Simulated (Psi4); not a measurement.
**AlNH3O (SMILES [NH2][Al][OH]): levels of theory compared**

Wanted: a comparison of 5 runs (ROHF/pcseg-1, UPBE0/STO-3G, UB3LYP/6-31G*, UB3LYP/def2-SVP, ROMP2/6-311++G(3df,3pd)) of AlNH3O. 

Program for the calculation: Psi4 1.11.

11 further runs of the same task are left out: 8 that didn't finish, 3 set aside as unsound or not needed.

## Step 1: The structure to begin with

AlNH3O: 6 atoms, total charge 0, spin state doublet. SMILES: `[NH2][Al][OH]`. The coordinates come from a PBE0-D4/def2-TZVP relaxation. This is one conformer, not always the lowest.

Bond lengths: N1–Al2 1.769 Å, Al2–O3 1.705 Å, N1–H4 1.009 Å, N1–H5 1.006 Å, O3–H6 0.956 Å. Angles: N1–Al2–O3 116.1°, Al2–N1–H4 124.1°, Al2–N1–H5 125.0°, Al2–O3–H6 122.8°, H4–N1–H5 110.9°.

## Step 2: Energy and forces at ROHF/pcseg-1 (run 1)

Input file alh3no.json:

```json
{
  "schema_name": "qcschema_input",
  "schema_version": 1,
  "molecule": {
    "schema_name": "qcschema_molecule",
    "schema_version": 2,
    "symbols": ["N", "Al", "O", "H", "H", "H"],
    "geometry": [-1.74591797, 0.45391222, -1.43770364, 1.12476499, 1.13629232, 0.13360364, 2.25652197, -1.16879561, 2.08096641, -2.71043418, -1.17843321, -1.24192801, -2.63560103, 1.62818803, -2.63956945, 3.79022369, -0.99229519, 3.01751468],
    "molecular_charge": 0,
    "molecular_multiplicity": 2
  },
  "driver": "gradient",
  "model": {
    "method": "hf",
    "basis": "pcseg-1"
  },
  "keywords": {
    "reference": "rohf",
    "scf_type": "pk",
    "guess": "modhuckel",
    "maxiter": 50
  }
}
```

Started as:

```sh
$ psi4 --qcschema alh3no.json -n 1 --memory 1600MB
```

stdout:

```text
[...]
  Running in c1 symmetry.
[...]
  Nuclear repulsion =   93.731213377113235
[...]
  Multiplicity = 2
[...]
  Nalpha       = 16
  Nbeta        = 15
[...]
    Number of basis functions: 61
[...]
   @ROHF iter   1:  -372.25573712333886   -3.72256e+02   1.91043e-02 DIIS
[...]
   @ROHF iter  12:  -372.97915345145839   -3.63798e-12   3.50518e-09 DIIS
[...]
    Orbital Energies [Eh]
    ---------------------
    Doubly Occupied:
       1A    -58.450214     2A    -20.507735     3A    -15.506740
       4A     -4.885855     5A     -3.208576     6A     -3.208373
       7A     -3.207557     8A     -1.296358     9A     -1.100833
      10A     -0.674439    11A     -0.631695    12A     -0.564163
      13A     -0.516806    14A     -0.490313    15A     -0.394388
    Singly Occupied:
      16A     -0.123523
[...]
  @ROHF Final Energy:  -372.97915345145839
   => Energetics <=
    Nuclear Repulsion Energy =             93.7312133771132352
    One-Electron Energy =                -703.8197077315651313
    Two-Electron Energy =                 237.1093409029934946
    Total Energy =                       -372.9791534514583873
[...]
 Multipole Moments:
 ------------------------------------------------------------------------------------
     Multipole            Electronic (a.u.)      Nuclear  (a.u.)        Total (a.u.)
 ------------------------------------------------------------------------------------
 L = 1.  Multiply by 2.5417464519 to convert [e a0] to [Debye]
 Dipole X            :          2.1619388           -1.9880953            0.1738436
 Dipole Y            :          1.6653789           -1.1262401            0.5391388
 Dipole Z            :          0.5893766           -0.7510462           -0.1616696
 Magnitude           :                                                    0.5890920
[...]
  -Total Gradient:
     Atom            X                  Y                   Z
    ------   -----------------  -----------------  -----------------
       1        0.005278965521     0.001052403633     0.002995120242
       2        0.000378582523    -0.001617404487     0.001087607919
       3       -0.014280802678    -0.002460931676    -0.008298811245
       4       -0.002169047685    -0.006108181373     0.001697104704
       5       -0.001404342637     0.005335009750    -0.003693241883
       6        0.012196644955     0.003799104152     0.006212220263
[...]
```

The result, in JSON:

```text
{
 "driver": "gradient",
 "model": {
  "method": "hf",
  "basis": "pcseg-1"
 },
 "success": true,
 "return_result": [0.005278965520564782, 0.001052403633210082, 0.0029951202417591583, 0.00037858252312955587, -0.0016174044872277749, 0.001087607919389999, -0.014280802677604454, -0.0024609316756649124, -0.008298811245272014, -0.0021690476845206696, -0.006108181372568744, 0.0016971047035505282, -0.0014043426369084455, 0.005335009750159103, -0.0036932418827435587, 0.01219664495480871, 0.003799104152017667, 0.006212220262773072],
 "properties": {
  "calcinfo_nbasis": 61,
  "calcinfo_nmo": 61,
  "calcinfo_nalpha": 16,
  "calcinfo_nbeta": 15,
  "calcinfo_natom": 6,
  "nuclear_repulsion_energy": 93.73121337711324,
  "return_energy": -372.9791534514584,
  "return_gradient": [0.005278965520564782, 0.001052403633210082, 0.0029951202417591583, 0.00037858252312955587, -0.0016174044872277749, 0.001087607919389999, -0.014280802677604454, -0.0024609316756649124, -0.008298811245272014, -0.0021690476845206696, -0.006108181372568744, 0.0016971047035505282, -0.0014043426369084455, 0.005335009750159103, -0.0036932418827435587, 0.01219664495480871, 0.003799104152017667, 0.006212220262773072],
  "scf_one_electron_energy": -703.8197077315651,
  "scf_two_electron_energy": 237.1093409029935,
  "scf_dipole_moment": [0.17384355218911063, 0.5391388342800132, -0.161669620654721],
  "scf_total_energy": -372.9791534514584,
  "scf_total_gradient": [0.005278965520564782, 0.001052403633210082, 0.0029951202417591583, 0.00037858252312955587, -0.0016174044872277749, 0.001087607919389999, -0.014280802677604454, -0.0024609316756649124, -0.008298811245272014, -0.0021690476845206696, -0.006108181372568744, 0.0016971047035505282, -0.0014043426369084455, 0.005335009750159103, -0.0036932418827435587, 0.01219664495480871, 0.003799104152017667, 0.006212220262773072],
  "scf_iterations": 12
 }
}
```

It took 2.7 s on 1 thread of Intel Xeon 6975P-C (Granite Rapids), shared host; peak memory 0.2 GiB.

## Step 3: A single-point energy at UPBE0/STO-3G (run 2)

Input file alh3no.inp:

```
memory 1600 MB

molecule {
  0 2
  N     -0.923900     0.240200    -0.760800
  Al     0.595200     0.601300     0.070700
  O      1.194100    -0.618500     1.101200
  H     -1.434300    -0.623600    -0.657200
  H     -1.394700     0.861600    -1.396800
  H      2.005700    -0.525100     1.596800
  symmetry c1
  no_reorient
  no_com
}

set basis STO-3G
set reference uks
set puream true
set e_convergence 1e-09
set d_convergence 1e-08
set scf_type pk
set dft_radial_points 99
set dft_spherical_points 590
set maxiter 200

e_tot, wfn = energy('pbe0', return_wfn=True)
```

Started as:

```sh
$ psi4 -i alh3no.inp -o alh3no.out -n 1
```

alh3no.out:

```text
[...]
  Running in c1 symmetry.
[...]
  Nuclear repulsion =   93.731213434316217
[...]
  Multiplicity = 2
[...]
  Nalpha       = 16
  Nbeta        = 15
[...]
    Number of basis functions: 22
[...]
   @UKS iter   1:  -369.11303497260957   -1.36329e+00   1.78498e-02 ADIIS/DIIS
[...]
   @UKS iter  11:  -369.22882265481883   -2.84217e-13   2.14996e-09 DIIS
[...]
   @S^2 Observed:                7.527835493E-01
[...]
    Orbital Energies [Eh]
    ---------------------
    Alpha Occupied:
       1A    -55.419458     2A    -18.806285     3A    -14.023412
       4A     -3.918165     5A     -2.383880     6A     -2.382524
       7A     -2.378295     8A     -0.876144     9A     -0.733044
      10A     -0.388536    11A     -0.374355    12A     -0.288158
      13A     -0.185168    14A     -0.139721    15A     -0.090067
      16A     -0.032137
    Alpha Virtual:
      17A      0.244095    18A      0.360420    19A      0.442710
      20A      0.521475    21A      0.582709    22A      0.606280
[...]
  @UKS Final Energy:  -369.22882265481883
   => Energetics <=
    Nuclear Repulsion Energy =             93.7312134343162171
    One-Electron Energy =                -702.2229241024215298
    Two-Electron Energy =                 266.0373707397115481
    DFT Exchange-Correlation Energy =     -26.7744827264250915
    Empirical Dispersion Energy =           0.0000000000000000
    VV10 Nonlocal Energy =                  0.0000000000000000
    Total Energy =                       -369.2288226548188277
[...]
 Multipole Moments:
 ------------------------------------------------------------------------------------
     Multipole            Electronic (a.u.)      Nuclear  (a.u.)        Total (a.u.)
 ------------------------------------------------------------------------------------
 L = 1.  Multiply by 2.5417464519 to convert [e a0] to [Debye]
 Dipole X            :        -18.5078437           18.8968833            0.3890397
 Dipole Y            :         -7.4907607            8.0562804            0.5655197
 Dipole Z            :         -7.4877682            7.4566703           -0.0310979
 Magnitude           :                                                    0.6871183
[...]
```

Wall time 6.6 s (1 thread of Intel Xeon 6975P-C (Granite Rapids), shared host); peak memory 0.4 GiB.

## Step 4: Energy and gradient at UB3LYP/6-31G(d) (spherical functions) (run 3)

Input file job.py:

```python
import psi4

psi4.set_memory('1600 MB')
psi4.set_num_threads(1)
psi4.core.set_output_file('psi4.out', False)

mol = psi4.geometry("""
0 2
N     -1.74591797     0.45391222    -1.43770364
Al     1.12476499     1.13629232     0.13360364
O      2.25652197    -1.16879561     2.08096641
H     -2.71043418    -1.17843321    -1.24192801
H     -2.63560103     1.62818803    -2.63956945
H      3.79022369    -0.99229519     3.01751468
units bohr
symmetry c1
no_reorient
no_com
""")

psi4.set_options({
    'basis': '6-31G*',
    'reference': 'uks',
    'puream': True,
    'e_convergence': 1e-09,
    'd_convergence': 1e-08,
    'scf_type': 'pk',
    'dft_radial_points': 99,
    'dft_spherical_points': 590,
    'maxiter': 200,
})

e = psi4.gradient("b3lyp")
print('gradient / Eh bohr^-1')
print(e.np.round(6))
```

Started as:

```sh
$ python job.py
```

psi4.out:

```text
[...]
  Running in c1 symmetry.
[...]
  Nuclear repulsion =   93.731213377113235
[...]
  Multiplicity = 2
[...]
  Nalpha       = 16
  Nbeta        = 15
[...]
    Number of basis functions: 52
[...]
   @UKS iter   1:  -373.73460890385786   -1.71925e-01   2.10688e-02 DIIS/ADIIS
[...]
   @UKS iter  13:  -374.24293548959770   -1.02318e-12   4.97551e-09 DIIS
[...]
   @S^2 Observed:                7.515455806E-01
[...]
  @UKS Final Energy:  -374.24293548959770
   => Energetics <=
    Nuclear Repulsion Energy =             93.7312133771132352
    One-Electron Energy =                -704.1147706871371383
    Two-Electron Energy =                 264.7143501593733959
    DFT Exchange-Correlation Energy =     -28.5737283389472090
    Empirical Dispersion Energy =           0.0000000000000000
    VV10 Nonlocal Energy =                  0.0000000000000000
    Total Energy =                       -374.2429354895976985
[...]
 Multipole Moments:
 ------------------------------------------------------------------------------------
     Multipole            Electronic (a.u.)      Nuclear  (a.u.)        Total (a.u.)
 ------------------------------------------------------------------------------------
 L = 1.  Multiply by 2.5417464519 to convert [e a0] to [Debye]
 Dipole X            :        -18.8533312           18.8968833            0.0435521
 Dipole Y            :         -7.7823367            8.0562804            0.2739437
 Dipole Z            :         -7.5688271            7.4566703           -0.1121568
 Magnitude           :                                                    0.2992007
[...]
  -Total Gradient:
     Atom            X                  Y                   Z
    ------   -----------------  -----------------  -----------------
       1        0.002318433693     0.000096626362     0.001503607008
       2       -0.003959431594    -0.008476979104     0.001719926016
       3        0.004195264639     0.008667368365    -0.001660189887
       4        0.002547038797     0.004462348487    -0.000595457980
       5        0.002367664108    -0.003134880614     0.003203478300
       6       -0.007437264821    -0.001609964306    -0.004152454406
[...]
```

Standard output:

```text
gradient / Eh bohr^-1
[[ 2.318e-03  9.700e-05  1.504e-03]
 [-3.959e-03 -8.477e-03  1.720e-03]
 [ 4.195e-03  8.667e-03 -1.660e-03]
 [ 2.547e-03  4.462e-03 -5.950e-04]
 [ 2.368e-03 -3.135e-03  3.203e-03]
 [-7.437e-03 -1.610e-03 -4.152e-03]]
```

It took 12 s on 1 thread of Intel Xeon 6975P-C (Granite Rapids), shared host; peak memory 0.67 GiB.

Run 4 isn't shown in full; the table further down has it.

## Step 5: The energy at ROMP2/6-311++G(3df,3pd) (density fitting, density fitting for correlation) (run 5)

Input file alh3no_ase.py:

```python
import numpy as np
from ase.calculators.psi4 import Psi4
from ase import Atoms

mol = Atoms(['N', 'Al', 'O', 'H', 'H', 'H'], positions=[
    [-0.923900, 0.240200, -0.760800],
    [0.595200, 0.601300, 0.070700],
    [1.194100, -0.618500, 1.101200],
    [-1.434300, -0.623600, -0.657200],
    [-1.394700, 0.861600, -1.396800],
    [2.005700, -0.525100, 1.596800],
])
calc = Psi4(atoms=mol, method='mp2', basis='6-311++G(3df,3pd)', memory='1600MB', num_threads=1, charge=0, multiplicity=2, label='psi4-calc', reference='rohf')
calc.psi4.set_options({'scf_type': 'df', 'freeze_core': True, 'mp2_type': 'df'})
mol.calc = calc

print(f'energy: {mol.get_potential_energy():.6f} eV')
```

Started as:

```sh
$ python alh3no_ase.py
```

psi4-calc.dat:

```text
[...]
  Running in c1 symmetry.
[...]
  Nuclear repulsion =   93.731213434316217
[...]
  Multiplicity = 2
[...]
  Nalpha       = 16
  Nbeta        = 15
[...]
    Number of basis functions: 179
[...]
   @DF-ROHF iter   1:  -372.84341269547377   -9.67226e-01   3.17601e-03 DIIS
[...]
   @DF-ROHF iter  11:  -373.10406095865443   -4.53042e-11   7.10346e-09 DIIS
[...]
    Orbital Energies [Eh]
    ---------------------
    Doubly Occupied:
       1A    -58.472300     2A    -20.531766     3A    -15.520875
       4A     -4.881234     5A     -3.197427     6A     -3.196468
       7A     -3.195745     8A     -1.297968     9A     -1.103975
      10A     -0.678432    11A     -0.635005    12A     -0.567260
      13A     -0.522051    14A     -0.494318    15A     -0.397338
    Singly Occupied:
      16A     -0.120886
[...]
  @DF-ROHF Final Energy:  -373.10406095865443
   => Energetics <=
    Nuclear Repulsion Energy =             93.7312134343162171
    One-Electron Energy =                -703.9720036911385250
    Two-Electron Energy =                 237.1367292981678929
    Total Energy =                       -373.1040609586543724
[...]
 Multipole Moments:
 ------------------------------------------------------------------------------------
     Multipole            Electronic (a.u.)      Nuclear  (a.u.)        Total (a.u.)
 ------------------------------------------------------------------------------------
 L = 1.  Multiply by 2.5417464519 to convert [e a0] to [Debye]
 Dipole X            :          2.1066968           -1.9880953            0.1186015
 Dipole Y            :          1.4897553           -1.1262401            0.3635153
 Dipole Z            :          0.6429654           -0.7510462           -0.1080808
 Magnitude           :                                                    0.3973552
[...]
```

On the terminal:

```text
energy: -10166.933326 eV
```

It took 3.3 s on 1 thread of Intel Xeon 6975P-C (Granite Rapids), shared host; peak memory 0.37 GiB.

## Step 6: All runs side by side

| run | level | task | symmetry | partner | energy (Eh) | dipole moment (D) | wall time |
| --- | --- | --- | --- | --- | --- | --- | --- |
| 1 | ROHF/pcseg-1 | gradient | auto | base | -372.979153 | 1.50 | 2.7 s |
| 2 | UPBE0/STO-3G | energy | c1 | base | -369.228823 | 1.75 | 6.6 s |
| 3 | UB3LYP/6-31G* (spherical functions) | gradient | c1 | base | -374.242935 | 0.76 | 12 s |
| 4 | UB3LYP/def2-SVP | energy | c1 | base | -374.094853 | 0.71 | 11 s |
| 5 | ROMP2/6-311++G(3df,3pd) (density fitting, density fitting for correlation) | energy | c1 | gas phase | -373.627911 | – | 3.3 s |

## Step 7: What came out

```
                                          quantity          value
                               run 5: total energy  -373.62791 Eh
run 5: correlation energy (7 core orbitals frozen)     -523.9 mEh
```

**Reading.** Over runs 1, 2, 3, 4 the dipole moment (its size) runs from 0.71 D (UB3LYP/def2-SVP) to 1.75 D (UPBE0/STO-3G). The two ends differ in method and basis. Totals of different functionals can't be ranked against each other. In run 2 the basis is minimal, so the values are rough. All runs together took 35 s, the longest 12 s.
